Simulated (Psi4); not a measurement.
# Si3H8 (SMILES [SiH3][SiH2][SiH3]) at TPSSh/6-31G(d) (spherical functions)

Aim: the vertical singlet–triplet gap of Si3H8 at TPSSh/6-31G* (spherical functions), from 2 runs. 

The results are computed with Psi4 1.11.

2 further runs of the same task are left out: 2 set aside as unsound or not needed.

### 1 The molecule

Si3H8: 11 atoms, total charge 0, spin state singlet. SMILES: `[SiH3][SiH2][SiH3]`. The coordinates come from a PBE0-D4/def2-TZVP relaxation.

Bond lengths: Si1–Si2 2.338 Å, Si2–Si3 2.338 Å, Si1–H4 1.488 Å, Si1–H5 1.488 Å, Si1–H6 1.488 Å, Si2–H7 1.490 Å, Si2–H8 1.490 Å, Si3–H9 1.488 Å, Si3–H10 1.488 Å, Si3–H11 1.488 Å. Some angles: Si1–Si2–Si3 110.4°, Si1–Si2–H7 109.6°, Si1–Si2–H8 109.6°, Si3–Si2–H7 109.6°, Si3–Si2–H8 109.6°, Si2–Si1–H4 111.2°, Si2–Si1–H5 109.8°, Si2–Si1–H6 109.8°, Si2–Si3–H9 109.8°, Si2–Si3–H10 109.8°.

### 2 Energy and gradient at TPSSh/6-31G(d) (spherical functions)

calc.py reads:

```python
import psi4

psi4.set_memory('2200 MB')
psi4.set_num_threads(1)
psi4.set_output_file('psi4.out', False)

geom = psi4.geometry("""
0 1
Si    -1.292570     1.366730    -0.525270
Si    -0.462570    -0.807300    -0.296320
Si     1.631930    -0.774400     0.742750
H     -2.625850     1.367720    -1.185120
H     -0.354030     2.180440    -1.344070
H     -1.422540     2.000090     0.814640
H     -0.343400    -1.440160    -1.640160
H     -1.410380    -1.620800     0.516390
H      1.515950    -0.154940     2.090430
H      2.583820     0.031780    -0.068050
H      2.179610    -2.149160     0.894770
symmetry c1
""")

psi4.set_options({
    'basis': '6-31G*',
    'puream': True,
    'e_convergence': 1e-09,
    'd_convergence': 1e-08,
    'scf_type': 'pk',
    'dft_radial_points': 99,
    'dft_spherical_points': 590,
})

e, wfn = psi4.gradient('tpssh', return_wfn=True)
psi4.oeprop(wfn, 'QUADRUPOLE', 'DIPOLE', 'MAYER_INDICES', title='TPSSH')
print('gradient / Eh bohr^-1')
print(e.np.round(6))
print(f'energy = {wfn.energy():.10f} Eh')
```

Run with:

```bash
$ python calc.py
```

psi4.out (excerpt; [...] marks lines left out):

```text
[...]
  Running in c1 symmetry.
[...]
  Nuclear repulsion =  193.117837117706443
[...]
  Multiplicity = 1
[...]
  Nalpha       = 25
  Nbeta        = 25
[...]
    Number of basis functions: 70
[...]
   @RKS iter   1:  -873.21739518683637   -5.36777e-01   3.79329e-03 DIIS/ADIIS
[...]
   @RKS iter   9:  -873.28339195356205   -1.28466e-11   5.03018e-09 DIIS
[...]
    Orbital Energies [Eh]
    ---------------------
    Doubly Occupied:
       1A    -65.974915     2A    -65.974905     3A    -65.972114
       4A     -5.213388     5A     -5.213372     6A     -5.210743
       7A     -3.560104     8A     -3.560089     9A     -3.559969
      10A     -3.559964    11A     -3.559943    12A     -3.559943
      13A     -3.557380    14A     -3.557367    15A     -3.557263
      16A     -0.562940    17A     -0.521326    18A     -0.473291
      19A     -0.362654    20A     -0.351596    21A     -0.342085
      22A     -0.341461    23A     -0.328862    24A     -0.299762
      25A     -0.275354
[...]
  @RKS Final Energy:  -873.28339195356205
   => Energetics <=
    Nuclear Repulsion Energy =            193.1178371177064435
    One-Electron Energy =               -1593.4105701182218127
    Two-Electron Energy =                 586.4257370785181820
    DFT Exchange-Correlation Energy =     -59.4163960315648154
    Empirical Dispersion Energy =           0.0000000000000000
    VV10 Nonlocal Energy =                  0.0000000000000000
    Total Energy =                       -873.2833919535620453
[...]
  -Total Gradient:
     Atom            X                  Y                   Z
    ------   -----------------  -----------------  -----------------
       1        0.001209861227    -0.001312098679     0.000487727719
       2        0.000725128086     0.001262938615     0.000465297675
       3       -0.001556186276     0.000707492176    -0.000711799868
       4       -0.000751632020    -0.000555052258    -0.000418849422
       5        0.000865330077     0.000050983859    -0.000557143231
       6        0.000081723505    -0.000081652781     0.001021054917
       7        0.000406823118     0.000053334181    -0.000852249412
       8       -0.000428765562    -0.000089792845     0.000841224725
       9       -0.000596755616     0.000412815832     0.000731921887
      10        0.000183920536     0.000552704084    -0.000849420930
      11       -0.000139179139    -0.001001194758    -0.000157572148
[...]
 Multipole Moments:
 ------------------------------------------------------------------------------------
     Multipole            Electronic (a.u.)      Nuclear  (a.u.)        Total (a.u.)
 ------------------------------------------------------------------------------------
 L = 1.  Multiply by 2.5417464519 to convert [e a0] to [Debye]
 Dipole X            :         -0.3984646            0.3860525           -0.0124121
 Dipole Y            :         -0.6952422            0.6736078           -0.0216344
 Dipole Z            :         -0.2549459            0.2470364           -0.0079096
 Magnitude           :                                                    0.0261662
 L = 2.  Multiply by 1.3450342976 to convert [e a0^2] to [Debye ang]
 Quadrupole XX       :       -350.4294244          316.0258282          -34.4035962
 Quadrupole XY       :        166.3807468         -166.2339316            0.1468152
[...]
```

The script printed:

```text
gradient / Eh bohr^-1
[[ 1.210e-03 -1.312e-03  4.880e-04]
 [ 7.250e-04  1.263e-03  4.650e-04]
 [-1.556e-03  7.070e-04 -7.120e-04]
 [-7.520e-04 -5.550e-04 -4.190e-04]
 [ 8.650e-04  5.100e-05 -5.570e-04]
 [ 8.200e-05 -8.200e-05  1.021e-03]
 [ 4.070e-04  5.300e-05 -8.520e-04]
 [-4.290e-04 -9.000e-05  8.410e-04]
 [-5.970e-04  4.130e-04  7.320e-04]
 [ 1.840e-04  5.530e-04 -8.490e-04]
 [-1.390e-04 -1.001e-03 -1.580e-04]]
energy = -873.2833919536 Eh
```

Wall time 1.7 min (1 thread of Intel Xeon Platinum 8175M at 2.50GHz (Skylake/Cascade Lake), shared host); peak memory 1.5 GiB.

### 3 The triplet, same level

h8si3.xyz reads:

```xyz
11
H8Si3
Si    -1.292570     1.366730    -0.525270
Si    -0.462570    -0.807300    -0.296320
Si     1.631930    -0.774400     0.742750
H     -2.625850     1.367720    -1.185120
H     -0.354030     2.180440    -1.344070
H     -1.422540     2.000090     0.814640
H     -0.343400    -1.440160    -1.640160
H     -1.410380    -1.620800     0.516390
H      1.515950    -0.154940     2.090430
H      2.583820     0.031780    -0.068050
H      2.179610    -2.149160     0.894770
```

h8si3.py reads:

```python
import psi4

psi4.set_memory('2200 MB')
psi4.set_num_threads(1)
psi4.set_output_file('run.log', False)

with open('h8si3.xyz') as f:
    atoms = ''.join(f.readlines()[2:])
mol = psi4.geometry('0 3\n' + atoms + 'symmetry c1')

options = {'basis': '6-31G*', 'reference': 'uks', 'puream': True, 'e_convergence': 1e-09, 'd_convergence': 1e-08, 'scf_type': 'pk', 'dft_radial_points': 99, 'dft_spherical_points': 590, 'maxiter': 100}
psi4.set_options(options)

E, wfn = psi4.gradient('tpssh', return_wfn=True)
psi4.oeprop(wfn, 'LOWDIN_CHARGES', 'MAYER_INDICES', 'WIBERG_LOWDIN_INDICES', title='TPSSH')
print('gradient / Eh bohr^-1')
print(E.np.round(6))
print(f'energy = {wfn.energy():.10f} Eh')
```

Run with:

```bash
$ python h8si3.py
```

run.log (excerpt; [...] marks lines left out):

```text
[...]
  Running in c1 symmetry.
[...]
  Nuclear repulsion =  193.117837117706443
[...]
  Multiplicity = 3
[...]
  Nalpha       = 26
  Nbeta        = 24
[...]
    Number of basis functions: 70
[...]
   @UKS iter   1:  -872.99949117465678   -3.18873e-01   3.51264e-03 DIIS/ADIIS
[...]
   @UKS iter  14:  -873.05787456500514   -2.84217e-12   5.57438e-09 DIIS
[...]
   @S^2 Observed:                2.004598763E+00
[...]
  @UKS Final Energy:  -873.05787456500514
   => Energetics <=
    Nuclear Repulsion Energy =            193.1178371177064435
    One-Electron Energy =               -1592.3421142689844601
    Two-Electron Energy =                 585.5439345790491643
    DFT Exchange-Correlation Energy =     -59.3775319927761984
    Empirical Dispersion Energy =           0.0000000000000000
    VV10 Nonlocal Energy =                  0.0000000000000000
    Total Energy =                       -873.0578745650051360
[...]
  -Total Gradient:
     Atom            X                  Y                   Z
    ------   -----------------  -----------------  -----------------
       1        0.010629358220    -0.018813933326     0.003721310939
       2        0.004006058566     0.006943398562     0.002474671424
       3       -0.019524876499     0.003283433905    -0.009416877650
       4        0.014816957724    -0.012121334165     0.006310234327
       5       -0.000813643720     0.006475340316     0.000949507144
       6       -0.000150995367     0.006589406705    -0.000347323524
       7       -0.002265003024    -0.003546209716    -0.000778813463
       8       -0.001763953304    -0.003474135720    -0.001779034689
       9        0.005797432497     0.002218867695     0.002248023654
      10        0.005137744049     0.002124795451     0.003545748643
      11       -0.015868967587     0.010320585475    -0.006927337056
[...]
```

The script printed:

```text
gradient / Eh bohr^-1
[[ 0.010629 -0.018814  0.003721]
 [ 0.004006  0.006943  0.002475]
 [-0.019525  0.003283 -0.009417]
 [ 0.014817 -0.012121  0.00631 ]
 [-0.000814  0.006475  0.00095 ]
 [-0.000151  0.006589 -0.000347]
 [-0.002265 -0.003546 -0.000779]
 [-0.001764 -0.003474 -0.001779]
 [ 0.005797  0.002219  0.002248]
 [ 0.005138  0.002125  0.003546]
 [-0.015869  0.010321 -0.006927]]
energy = -873.0578745650 Eh
```

It took 3.1 min on 1 thread of Intel Xeon Platinum 8175M at 2.50GHz (Skylake/Cascade Lake), shared host; peak memory 1.5 GiB.

### 4 What came out

At TPSSh/6-31G* (spherical functions):

| quantity | value |
| --- | --- |
| singlet: total energy | -873.28339 Eh |
| singlet: dipole moment | 0.07 D |
| singlet: HOMO energy | -7.49 eV |
| singlet: LUMO energy | -0.19 eV |
| singlet: HOMO–LUMO gap | 7.30 eV |
| singlet: largest force on an atom | 0.095 eV/Å |
| triplet: total energy | -873.05787 Eh |
| triplet: dipole moment | 0.12 D |
| triplet: HOMO energy (highest over α and β) | -1.65 eV |
| triplet: ⟨S²⟩ | 2.005 |
| triplet: largest force on an atom | 1.128 eV/Å |
| vertical energy of the triplet above the singlet | 6.137 eV |

What this shows: At this shape the triplet lies 6.14 eV (592 kJ/mol) above the singlet.
